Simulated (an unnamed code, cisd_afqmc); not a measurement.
System: BF2, charge 0, doublet. BF2 (SMILES F[B]F, doublet).
B3LYP-D3(BJ)/def2-TZVP minimum from the unnamed code:
```
B
F 1 1.3102
F 1 1.3102 2 121.32
```
Charge 0, spin multiplicity 2.

Atomisation energy term by term, kcal/mol (programs: unnamed code, cisd_afqmc). Open shells are spin-unrestricted; no spin-orbit coupling. Cores are frozen in correlated methods. Rows without X2C or -DK are non-relativistic. AFQMC is phaseless with a CISD trial state; ± is one standard error, without the phaseless bias. Outlying blocks are dropped, and bars are widened where a walk drifts. Over all cases where full CI ran beside it in this data, AFQMC minus full CI had a median of +0.1 mEh and passed +0.4 mEh in a tenth of the cases. CBS(X,Y): correlation extrapolated as X^-3, Hartree-Fock from the larger set (Q,5: extrapolated as (X+1)exp(-9√X)). A bracket is a step between two methods taken in the basis named. '+ core + X2C': CCSD(T) terms for core correlation (cc-pwCVTZ) and scalar relativity (cc-pVTZ-DK). For partners of very few electrons the exact lower level stands in for a higher one.

```json
[
 {"term": "Hartree-Fock", "basis": "CBS(cc-pVQZ,cc-pV5Z)", "kcal/mol": "229.36"},
 {"term": "CCSD correlation", "basis": "CBS(cc-pVQZ,cc-pV5Z)", "kcal/mol": "59.73"},
 {"term": "(T)", "basis": "CBS(cc-pVQZ,cc-pV5Z)", "kcal/mol": "6.23"},
 {"term": "CCSDT(Q) - CCSD(T)", "basis": "cc-pVDZ", "kcal/mol": "0.44"},
 {"term": "core correlation", "basis": "cc-pwCVTZ", "kcal/mol": "1.23"},
 {"term": "scalar relativity", "basis": "X2C, cc-pVTZ-DK", "kcal/mol": "-0.43"},
 {"term": "minus zero-point energy", "basis": "B3LYP-D3(BJ)/def2-TZVP, harmonic", "kcal/mol": "-4.43"},
 {"term": "sum: D0", "basis": "", "kcal/mol": "292.1"}
]
```

The step beyond CCSD(T) by other levels: AFQMC/CISD in cc-pVDZ 0.65 ± 0.26 kcal/mol.
